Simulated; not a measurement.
System: litharge PbO. Method: dielectric-dependent PBE hybrid (PAW).

Numerical settings: plane-wave cutoff 460 eV, 6×6×6 k mesh, Fermi–Dirac smearing 0.01 eV, exact-exchange fraction 0.153 as found, scalar-relativistic PAW data made under PBE.

Cell (measured lattice):

```
CELL_PARAMETERS angstrom
      3.97500     0.00000     0.00000
      0.00000     3.97500     0.00000
      0.00000     0.00000     5.02300
ATOMIC_POSITIONS crystal
  Pb 0.50000 0.00000 0.76320
  Pb 0.00000 0.50000 0.23680
  O  0.50000 0.50000 0.00000
  O  0.00000 0.00000 0.00000
```

What does this level give for the band gap, smallest direct gap on the k points sampled and direct gap at Γ?


- band gap = 1.99 eV
- smallest direct gap on the k points sampled = 3.30 eV
- direct gap at Γ = 3.32 eV

Note: cell and atoms aren't relaxed at this level (largest force component 0.10 eV/Å, pressure 1.9 GPa).

Spin–orbit coupling is not included; with these elements it can move the gap by several tenths of an eV or more.

The result took around 5 core-minutes (rough).
